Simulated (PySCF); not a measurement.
**SiH2O (oxosilane): levels of theory compared**

Wanted: a comparison of 5 runs (MP2/cc-pVDZ, MP2/cc-pV(D+d)Z, MP2/cc-pVTZ, MP2/cc-pV(T+d)Z, MP2/cc-pVQZ) of SiH2O (oxosilane). 

Program for the calculation: PySCF 2.14.0.

### 1 Starting point

The species is SiH2O (4 atoms), meant as a singlet with charge 0. SMILES: `O=[SiH2]`. Geometry: relaxed at PBE0-D4/def2-TZVP.

Bond lengths: O1–Si2 1.516 Å, Si2–H3 1.485 Å, Si2–H4 1.486 Å. Angles: O1–Si2–H3 124.0°, O1–Si2–H4 124.0°, H3–Si2–H4 111.9°.

### 2 The energy at MP2/cc-pVDZ (run 1)

The input, calc.py:

```python
from pyscf import gto, mp

mol = gto.Mole()
mol.atom = 'O -0.283200 0.413500 1.469500; Si -0.006700 0.009800 0.034900; H 0.439900 -1.346000 -0.376200; H -0.150000 0.922700 -1.128300'
mol.max_memory = 1860
mol.basis = 'cc-pvdz'
mol.verbose = 3
mol.build()

hf = mol.RHF()
hf.conv_tol = 1e-10
hf.kernel()
if not hf.converged:
    hf = hf.newton().run(hf.mo_coeff, hf.mo_occ)

pt = mp.MP2(hf, frozen=6).run()
etot = pt.e_tot
print(f'total energy: {etot:.8f} hartree')
```

On the command line:

```console
$ OMP_NUM_THREADS=1 python calc.py
```

The program printed:

```text
converged SCF energy = -364.92591043065
E(RMP2) = -365.216192926696  E_corr = -0.290282496046166
E(SCS-RMP2) = -365.213892458412  E_corr = -0.287982027761586
total energy: -365.21619293 hartree
```

It took 0.96 s on 1 thread of Arm Neoverse V1, shared host; peak memory 0.12 GiB.

### 3 A single-point energy at MP2/cc-pV(D+d)Z (run 2)

The input, run.py:

```python
# O=[SiH2]
from pyscf import gto, scf, mp

mol = gto.Mole()
mol.atom = [
    ('O', (-0.283200, 0.413500, 1.469500)),
    ('Si', (-0.006700, 0.009800, 0.034900)),
    ('H', (0.439900, -1.346000, -0.376200)),
    ('H', (-0.150000, 0.922700, -1.128300)),
]
mol.basis = 'cc-pv(d+d)z'
mol.spin = 0
mol.verbose = 3
mol.max_memory = 1860
mol.build()

hf = scf.RHF(mol)
hf.conv_tol = 1e-10
hf.kernel()
if not hf.converged:
    hf = hf.newton().run(hf.mo_coeff, hf.mo_occ)

pt = mp.MP2(hf, frozen=6).run()
etot = pt.e_tot
print('E = %.10f Eh' % etot)
```

On the command line:

```console
$ OMP_NUM_THREADS=1 python run.py
```

The program printed:

```text
converged SCF energy = -364.940555451127
E(RMP2) = -365.230362108162  E_corr = -0.289806657035478
E(SCS-RMP2) = -365.228134947764  E_corr = -0.287579496637292
E = -365.2303621082 Eh
```

Wall time 1.1 s (1 thread of Arm Neoverse V1, shared host); peak memory 0.13 GiB.

Runs 3 to 4 aren't shown in full; the table further down has their settings and results.

### 4 A single-point energy at MP2/cc-pVQZ (run 5)

The input, calc.py:

```python
# O=[SiH2]
from pyscf import gto, scf, mp

mol = gto.M(
    atom='O -0.283200 0.413500 1.469500; Si -0.006700 0.009800 0.034900; H 0.439900 -1.346000 -0.376200; H -0.150000 0.922700 -1.128300',
    charge=0,
    verbose=4,
    basis='cc-pvqz',
    spin=0,
    max_memory=1860,
)

mf = scf.RHF(mol)
mf.conv_tol = 1e-10
mf.kernel()
if not mf.converged:
    mf = mf.newton().run(mf.mo_coeff, mf.mo_occ)

pt = mp.MP2(mf, frozen=6).run()
etot = pt.e_tot
print('E(%s) = %.9f' % ('MP2', etot))
```

On the command line:

```console
$ OMP_NUM_THREADS=1 python calc.py
```

The program printed:

```text
PySCF version 2.14.0

[... 60 lines left out ...]
converged SCF energy = -364.994509716663
[... 1 line left out ...]
******** <class 'pyscf.mp.mp2.RMP2'> ********
nocc = 6, nmo = 168
frozen orbitals 6
E(RMP2) = -365.383560095968  E_corr = -0.389050379304642
E(SCS-RMP2) = -365.385886103026  E_corr = -0.391376386362809
E_corr(same-spin) = -0.0870970024647249
E_corr(oppo-spin) = -0.301953376839917
E(MP2) = -365.383560096
```

It took 15 s on 1 thread of Arm Neoverse V1, shared host; peak memory 1.1 GiB.

### 5 Overview of the runs

```
run            level  energy (Eh)  dipole moment (D) of the reference  HOMO energy (eV)  LUMO energy (eV)  wall time
  1      MP2/cc-pVDZ  -365.216193                                4.13            -11.87              1.41     0.96 s
  2  MP2/cc-pV(D+d)Z  -365.230362                                4.14            -11.91              1.41      1.1 s
  3      MP2/cc-pVTZ  -365.342636                                4.29            -12.00              1.10      2.1 s
  4  MP2/cc-pV(T+d)Z  -365.348502                                4.29            -12.02              1.10      2.5 s
  5      MP2/cc-pVQZ  -365.383560                                4.42            -12.06              0.82       15 s
```

Convergence of the HOMO energy (Hartree–Fock orbitals) of singlet SiH2O with the basis set, against the last point:

```
  basis set  from the last (eV)  wall time
    cc-pVDZ             +0.1891     0.96 s
cc-pV(D+d)Z             +0.1508      1.1 s
    cc-pVTZ             +0.0620      2.1 s
cc-pV(T+d)Z             +0.0387      2.5 s
    cc-pVQZ             +0.0000       15 s
```

Convergence of the total energy of singlet SiH2O with the basis set, against the last point:

```
  basis set  from the last (mEh)  wall time
    cc-pVDZ             +167.367     0.96 s
cc-pV(D+d)Z             +153.198      1.1 s
    cc-pVTZ              +40.924      2.1 s
cc-pV(T+d)Z              +35.058      2.5 s
    cc-pVQZ               +0.000       15 s
```

### 6 Summary of results

```
                                          quantity          value
                               run 5: total energy  -365.38356 Eh
       run 5: dipole moment (Hartree–Fock density)         4.42 D
        run 5: HOMO energy (Hartree–Fock orbitals)      -12.06 eV
        run 5: LUMO energy (Hartree–Fock orbitals)        0.82 eV
      run 5: HOMO–LUMO gap (Hartree–Fock orbitals)       12.88 eV
run 5: correlation energy (6 core orbitals frozen)     -389.1 mEh
```

For the HOMO energy (Hartree–Fock orbitals) of singlet SiH2O to stay within 0.1 eV of the last point, cc-pVTZ is the first point of the series from which all later ones do (2.1 s against 15 s). Over the runs the total energy spans 4.554 eV. All runs together took 22 s, the longest 15 s.
